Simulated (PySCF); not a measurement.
Compound: nitrosyl chloride, ClNO.
SMILES: `O=NCl`

Theory: PBE0-D3(BJ)/def2-TZVP geometry optimisation, gas phase in PySCF.

Masses are those of the commonest isotopes; rigid-rotor values at the optimised geometry. 

Question: Give the principal moments of inertia and the rotational constants in MHz.

Answer: Ia = 5.61, Ib = 85.97, Ic = 91.58 u·Å²; 505379 MHz·u·Å²/I gives A = 90026, B = 5879, C = 5518 MHz.

Question: Classify the top.

Answer: A near-prolate asymmetric top. Ray's parameter κ = (2B − A − C)/(A − C) = -0.991; −1 is the prolate and +1 the oblate limit.

Question: List the rotational levels J(Ka,Kc) to J = 2 (cm⁻¹).

Answer: Above 0(0,0):
J = 1: 1(0,1) 0.3802, 1(1,1) 3.1870, 1(1,0) 3.1991
J = 2: 2(0,2) 1.1405, 2(1,2) 3.9354, 2(1,1) 3.9714, 2(2,1) 12.3920, 2(2,0) 12.3920
Those of J = 1 are B + C, A + C and A + B.

Question: Predict some low-J microwave lines.

Answer: The dipole components are |μa| = 1.78 D, |μb| = 0.13 D, |μc| = 0.00 D; the mirror of this Cs structure is the ab plane, so μc vanishes by symmetry and there are no c-type lines. Intensities carry the squares of the components, which stand as 1.00 : 0.01 (a : b). Some lines, for components of 0.1 D or more:

| type | branch | J(Ka,Kc) | MHz | lower level (cm⁻¹) |
| --- | --- | --- | --- | --- |
| a | Q | 1(1,0) ← 1(1,1) | 360 | 3.187 |
| a | Q | 3(1,2) ← 3(1,3) | 2162 | 5.058 |
| a | R | 1(0,1) ← 0(0,0) | 11397 | 0.000 |
| a | R | 2(0,2) ← 1(0,1) | 22794 | 0.380 |
| a | R | 5(2,4) ← 4(2,3) | 56984 | 15.053 |
| a | R | 5(4,1) ← 4(4,0) | 56989 | 48.808 |
| a | R | 5(3,3) ← 4(3,2) | 56991 | 29.118 |
| a | R | 5(3,2) ← 4(3,1) | 56991 | 29.118 |
| a | R | 5(1,4) ← 4(1,3) | 57883 | 6.675 |
| b | R | 2(1,2) ← 1(0,1) | 106582 | 0.380 |
| b | Q | 5(2,3) ← 5(1,4) | 250325 | 8.605 |
| b | Q | 3(2,1) ← 3(1,2) | 251908 | 5.130 |
| b | Q | 2(2,1) ← 2(1,2) | 253523 | 3.935 |
| b | Q | 4(3,2) ← 4(2,3) | 421642 | 15.053 |
| b | R | 5(3,3) ← 4(2,2) | 478615 | 15.054 |
| b | R | 5(5,1) ← 4(4,0) | 815935 | 48.808 |

Question: Estimate the classical rotational partition function at 50 K, 100 K and 500 K.

Answer: Point group Cs, symmetry number σ = 1; q = (√π/σ)·√((kT/h)³/(ABC)), k/h = 20836.6 MHz/K: 1100 at 50 K, 3120 at 100 K, 34900 at 500 K.

No frequency check. Constants of a rigid frame at the computed geometry: no zero-point averaging, no centrifugal distortion. Quadrupole hyperfine structure (14N, 35Cl) is left out.

Cost: the PBE0-D3(BJ)/def2-TZVP geometry optimisation behind this (3 atoms in its input) needed 9 s on one thread of Arm Neoverse V2, with a peak memory of 0.38 GiB. The host was shared with other jobs.
